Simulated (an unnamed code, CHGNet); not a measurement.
# Formation enthalpy of CaCl₂ (Pnnm, No. 58) at several levels of theory

No measured value is used here.

```
level (code)         value (eV/atom)
-------------------  ---------------
CHGNet-r²SCAN                 -2.786
LDA (unnamed code)                  -2.628
PBE (unnamed code)                  -2.449
PBE-D3(BJ) (unnamed code)           -2.569
r²SCAN (unnamed code)               -2.739
```

CHGNet-r²SCAN: a reference is a gas molecule, outside the model's training data. Each level is taken at its own relaxed cell. The unnamed code's density-functional and Hartree–Fock values are scalar-relativistic unless marked +SOC, with PAW data made under PBE.

Machine-learned potentials (CHGNet-r²SCAN) are trained on DFT data: a solid inside that data is no test of them.

The unnamed code is a quantum-chemistry and plane-wave program.
